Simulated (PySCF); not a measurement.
**C2H5NO (Acetaldoxime): levels of theory compared**

Wanted: a comparison of 6 runs (HF/3-21G, M06-2X/def2-SVP, PBE0/def2-SVP, SVWN5/def2-SVP, TPSS/def2-SVP, wB97M-V/def2-SVP) of C2H5NO (Acetaldoxime). Input form: a Python script.

Program for the calculation: PySCF 2.14.0.

2 further runs of the same task are left out: 2 set aside as unsound or not needed.

## Step 1: The system as given

C2H5NO has 9 atoms, charge 0, and is taken as a singlet. SMILES: `C/C=N/O`. The coordinates come from a GFN2-xTB relaxation. This is one conformer, not always the lowest.

Bond lengths: C1–C2 1.484 Å, C2–N3 1.260 Å, N3–O4 1.395 Å, C1–H5 1.089 Å, C1–H6 1.086 Å, C1–H7 1.089 Å, C2–H8 1.092 Å, O4–H9 0.967 Å. Some angles: C1–C2–N3 120.0°, C2–N3–O4 115.7°, C1–C2–H8 117.8°, N3–C2–H8 122.2°, C2–C1–H5 109.7°, C2–C1–H6 110.3°, C2–C1–H7 109.8°, N3–O4–H9 104.2°, H5–C1–H6 109.6°, H5–C1–H7 107.9°.

## Step 2: The energy at HF/3-21G (run 1)

job.py

```python
from pyscf import gto, scf

mol = gto.M(
    atom='''
C     -1.889556     1.116979     1.306368
C     -0.341417    -0.429195    -0.446429
N      2.033761    -0.272820    -0.391098
O      3.321194    -1.792783    -2.116985
H     -3.043820    -0.114517     2.484121
H     -0.678336     2.269977     2.496914
H     -3.157090     2.331185     0.230754
H     -1.329687    -1.678058    -1.757219
H      5.084970    -1.430768    -1.806427
''',
    basis='3-21g',
    verbose=3,
    max_memory=1860,
    charge=0,
    unit='bohr',
)

mf = scf.RHF(mol)
mf.conv_tol = 1e-10
mf.kernel()
if not mf.converged:
    mf = mf.newton().run(mf.mo_coeff, mf.mo_occ)

e_final = mf.e_tot
print(f'total energy: {e_final:.8f} hartree')
```

On the command line:

```sh
$ OMP_NUM_THREADS=1 python job.py
```

Output:

```text
converged SCF energy = -206.721153626795
total energy: -206.72115363 hartree
```

Wall time 0.73 s (1 thread of Intel Xeon at 2.70GHz, shared host); peak memory 0.1 GiB.

## Step 3: The energy at M06-2X/def2-SVP (run 2)

calc.py

```python
from pyscf import gto, dft

mol = gto.Mole()
mol.atom = [
    ('C', (-0.999910, 0.591080, 0.691300)),
    ('C', (-0.180670, -0.227120, -0.236240)),
    ('N', (1.076220, -0.144370, -0.206960)),
    ('O', (1.757500, -0.948700, -1.120260)),
    ('H', (-1.610720, -0.060600, 1.314540)),
    ('H', (-0.358960, 1.201220, 1.321310)),
    ('H', (-1.670660, 1.233610, 0.122110)),
    ('H', (-0.703640, -0.887990, -0.929880)),
    ('H', (2.690850, -0.757130, -0.955920)),
]
mol.verbose = 3
mol.basis = 'def2-svp'
mol.max_memory = 1860
mol.build()

mf = dft.RKS(mol, xc='m06-2x')
mf.grids.level = 5
mf.conv_tol = 1e-10
mf.kernel()
if not mf.converged:
    mf = mf.newton().run(mf.mo_coeff, mf.mo_occ)

e_final = mf.e_tot
print('Final energy', e_final)
```

On the command line:

```sh
$ OMP_NUM_THREADS=1 python calc.py
```

Output:

```text
converged SCF energy = -208.87427801523
Final energy -208.8742780152304
```

Wall time 26 s (1 thread of Intel Xeon at 2.70GHz, shared host); peak memory 0.45 GiB.

Runs 3 to 5 aren't shown in full; the table further down has their settings and results.

## Step 4: The energy at wB97M-V/def2-SVP (run 6)

run.py

```python
# Acetaldoxime
from pyscf import gto, dft

system = gto.M(
    atom=[
    ('C', (-0.999910, 0.591080, 0.691300)),
    ('C', (-0.180670, -0.227120, -0.236240)),
    ('N', (1.076220, -0.144370, -0.206960)),
    ('O', (1.757500, -0.948700, -1.120260)),
    ('H', (-1.610720, -0.060600, 1.314540)),
    ('H', (-0.358960, 1.201220, 1.321310)),
    ('H', (-1.670660, 1.233610, 0.122110)),
    ('H', (-0.703640, -0.887990, -0.929880)),
    ('H', (2.690850, -0.757130, -0.955920)),
],
    basis='def2-svp',
    max_memory=1860,
    verbose=4,
)

ks = dft.RKS(system, xc='wb97m-v')
ks.grids.level = 5
ks.nlcgrids.level = 1
ks.conv_tol = 1e-10
ks.kernel()
if not ks.converged:
    ks = ks.newton().run(ks.mo_coeff, ks.mo_occ)

energy = ks.e_tot
print(f'total energy: {energy:.8f} hartree')
```

On the command line:

```sh
$ OMP_NUM_THREADS=1 python run.py
```

Output:

```text
PySCF version 2.14.0

[... 89 lines left out ...]
converged SCF energy = -208.883800341569
total energy: -208.88380034 hartree
```

Run time: 87 s. Hardware: 1 thread of Intel Xeon at 2.70GHz, shared host; peak memory 0.45 GiB.

## Step 5: The series

| run | level | integration grid | nlc grid | energy (Eh) | dipole moment (D) | HOMO energy (eV) | LUMO energy (eV) | wall time |
| --- | --- | --- | --- | --- | --- | --- | --- | --- |
| 1 | HF/3-21G | – | – | -206.721154 | 0.84 | -10.36 | 5.06 | 0.73 s |
| 2 | M06-2X/def2-SVP | 5 | – | -208.874278 | 0.62 | -8.69 | 1.56 | 26 s |
| 3 | PBE0/def2-SVP | 5 | – | -208.737260 | 0.54 | -7.25 | 0.48 | 17 s |
| 4 | SVWN5/def2-SVP | 5 | – | -207.259489 | 0.34 | -5.93 | -0.76 | 8.7 s |
| 5 | TPSS/def2-SVP | 5 | – | -209.009595 | 0.40 | -5.86 | -0.43 | 28 s |
| 6 | wB97M-V/def2-SVP | 5 | 1 | -208.883800 | 0.55 | -9.55 | 2.83 | 87 s |

## Step 6: What came out

| quantity | value |
| --- | --- |
| run 6: total energy | -208.88380 Eh |
| run 6: dipole moment | 0.55 D |
| run 6: HOMO energy | -9.55 eV |
| run 6: LUMO energy | 2.83 eV |
| run 6: HOMO–LUMO gap | 12.39 eV |

The dipole moment (its size) runs from 0.34 D (SVWN5/def2-SVP) to 0.84 D (HF/3-21G). The two ends differ in method and basis. The HOMO–LUMO gap runs from 5.17 eV (SVWN5/def2-SVP) to 15.43 eV (HF/3-21G). Totals of different functionals can't be ranked against each other. All runs together took 2.8 min, the longest 87 s.
